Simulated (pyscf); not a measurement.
H₃C–In (SMILES [CH3][In]) [singlet] + HCl (SMILES Cl) -> H₃C–InH–Cl (SMILES [CH3][InH][Cl]) (insertion; singlet surface; Cl–H broken, Cl–In, H–In formed). Single points on ωB97X-D3(BJ)/def2-SVP structures (PySCF, gas phase). MP2 and CC: frozen core, UHF for open shells. ΔMP2 is the change of the MP2 total energy from the triple- to the quadruple-zeta basis. Energies in eV from the separated reactants.

```tsv
level	barrier	reaction energy
ωB97X-D3(BJ)/def2-TZVP	0.58	-1.60
PBE/def2-TZVP	0.26	-1.21
r²SCAN/def2-TZVP	0.25	-1.44
ωB97M-D3(BJ)/def2-TZVP	0.71	-1.32
HF/def2-TZVP	___	-1.33
CCSD/def2-TZVPP	0.86	-1.24
CCSD(T)/def2-TZVPP + ΔMP2(QZVPP)	___	___
```

Task: Complete the blanks.

Result: 
- HF/def2-TZVP, barrier: 1.34
- CCSD(T)/def2-TZVPP + ΔMP2(QZVPP), barrier: 0.64
- CCSD(T)/def2-TZVPP + ΔMP2(QZVPP), reaction energy: -1.29

On the reactant side the descent ends in a complex, 0.20 eV under the separated species and 0.78 eV under the saddle at ωB97X-D3(BJ)/def2-TZVP. The same reactants have a lower exit, to Cl–In [singlet] + CH₄ (barrier -0.07 eV at ωB97M-D3(BJ)/def2-TZVP, against +0.71 eV here). One saddle was located; it need not be the lowest between these sides. The CCSD(T) − MP2 part came from the unnamed code, without density fitting, on the same reference. The frozen core leaves the outer d or s,p core shells of the metals and heavy elements correlated in the MP2 and CC values, and def2-TZVPP describes them poorly, which can shift differences by a few kcal/mol. Elements past Kr carry the def2 core potentials, without spin-orbit coupling.
